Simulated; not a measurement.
Debugging an active-space calculation of C₂H₃S (charge -1), SMILES C=C[S-] (unnamed code's Python interface).

`cas_c2h3s.py`:
```python
import dft as az

GEOMETRY = '''
C    -0.73550   -0.12540   -0.02970
C     0.56020    0.20710    0.02170
S     1.93460   -0.82330    0.08780
H    -1.03630   -1.16730   -0.03370
H    -1.50370    0.63560   -0.06820
H     0.78070    1.27330    0.02210
'''


def main() -> None:
    geometry = az.Crystal.molecule()
    for line in GEOMETRY.strip().splitlines():
        symbol, *xyz = line.split()
        geometry = geometry.atom(symbol, [float(v) for v in xyz])

    model = (
        geometry.calculation()
        .basis(gaussian='cc-pVDZ')
        .charge(-1)
        .occupations('fermi_dirac', width=0.1)
        .correlation(active_electrons=4, active_orbitals=5)
    )
    for method in ['sc_nevpt2']:
        summary = (model if method is None else model.correlation(method)).run(threads=1).report
        space = summary['configurations']
        state = space['states'][0]
        print(method or 'casscf', f'total {summary["free_energy_ev"] / 27.211386246:.6f} Ha, active-space state {state["energy"]["hartree"]:.6f} Ha, mean field {summary["reference_energy_ev"] / 27.211386246:.6f} Ha')
        print('  determinants', state['n_determinants'], ' natural occupations', [round(n, 3) for n in space['natural_occupations']])


if __name__ == '__main__':
    main()
```

`python cas_c2h3s.py` gives:
```text
Traceback (most recent call last):
  File "cas_c2h3s.py", line 35, in <module>
    main()
    ~~~~^^
  File "cas_c2h3s.py", line 27, in main
    summary = (model if method is None else model.correlation(method)).run(threads=1).report
              ~~~~~~~~~~~~~~~~~~~~~~~~~~~~~~~~~~~~~~~~~~~~~~~~~~~~~~~~~~~~^^^^^^^^^^^
  ...
dft.RefusalError: invalid value for `basis.gaussian`: such a run doesn't read scf.occupations; remove what it names
```
(Library frames cut from the traceback.)

What is wrong, and how is it mended?

The fault: in this program a Gaussian-basis run takes no smearing. Mended:

```diff
--- before
+++ after
@@ -22,3 +22,2 @@
         .charge(-1)
-        .occupations('fermi_dirac', width=0.1)
         .correlation(active_electrons=4, active_orbitals=5)
```

With that change:

```console
$ python cas_c2h3s.py
RunWarning: the results are in doubt because another end's mean lies 0.249 eV lower, and its corrected mean 0.180 eV higher
sc_nevpt2 total -475.395063 Ha, active-space state -475.040998 Ha, mean field -474.997827 Ha
  determinants 100  natural occupations [1.977, 1.936, 0.064, 0.019, 0.004]
```
(Warnings from the package without file and line.)

Total energies depend on the basis set; only differences at equal settings carry meaning. The geometry is a force-field or estimated start, not a minimum of this method, and the basis set is short of its limit. The active space starts as a window about the frontier orbitals and is then optimised, not chosen by chemistry. A lower CASSCF solution was found and passed over, so the printed active-space state isn't the lowest. Anions want diffuse functions, which this basis lacks. Wall time of the script: 4.9 s on 1 thread of Arm Neoverse V1, with other jobs on the host, peak memory 0.17 GiB.

(Lines on the test bed's own set-up are left out of the output.)
